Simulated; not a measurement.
Species: C4H6, charge 0, singlet. C4H6 (SMILES C1[C@H]2C[C@H]21).
B3LYP-D3(BJ)/def2-TZVP minimum from the program:
```xyz
10

C     -0.0068     1.1349     0.3090
C      0.0062    -1.1329     0.3165
C      0.7428     0.0032    -0.3166
C     -0.7422    -0.0053    -0.3179
H     -0.0083     1.2368     1.3937
H     -0.0117     2.0774    -0.2278
H      0.0058    -1.2276     1.4018
H      0.0121    -2.0789    -0.2142
H      1.4255     0.0044    -1.1486
H     -1.4234    -0.0119    -1.1511
```

Wanted: atomisation energy (electronic, to ground-state atoms), in kcal/mol. UHF or UKS for unpaired electrons; spin-orbit terms are left out. CBS(X,Y): correlation extrapolated as X^-3, Hartree-Fock from the larger set. A bracket is a step between two methods taken in the basis named. The functionals are non-relativistic, so their misses hold any scalar relativity. Double hybrids freeze cores in their MP2 part. '+ core + X2C': CCSD(T) terms for core correlation (cc-pwCVTZ) and scalar relativity (cc-pVTZ-DK). Where a partner has so few electrons that a lower coupled-cluster level is exact, that level stands in.

CCSD(T)/CBS(cc-pVTZ,cc-pVQZ) + [CCSDT(Q) - CCSD(T)]/cc-pVDZ + core + X2C gives 987.1 kcal/mol.

### Question
How far off this value is PBE/def2-TZVPD, in which direction, and which of these levels come nearer: PBE0/def2-TZVPD, wB97M-V/def2-TZVPD, B2PLYP/def2-TZVPD, CCSD(T)/CBS(cc-pVTZ,cc-pVQZ) + core + X2C?

### Answer
PBE gives 1011.1 kcal/mol, 24.0 kcal/mol above it. Differences of the others: PBE0/def2-TZVPD 10.0; wB97M-V/def2-TZVPD 1.2; B2PLYP/def2-TZVPD -14.0; CCSD(T)/CBS(cc-pVTZ,cc-pVQZ) + core + X2C -0.4 kcal/mol. Nearer than PBE: PBE0/def2-TZVPD, wB97M-V/def2-TZVPD, B2PLYP/def2-TZVPD, CCSD(T)/CBS(cc-pVTZ,cc-pVQZ) + core + X2C.
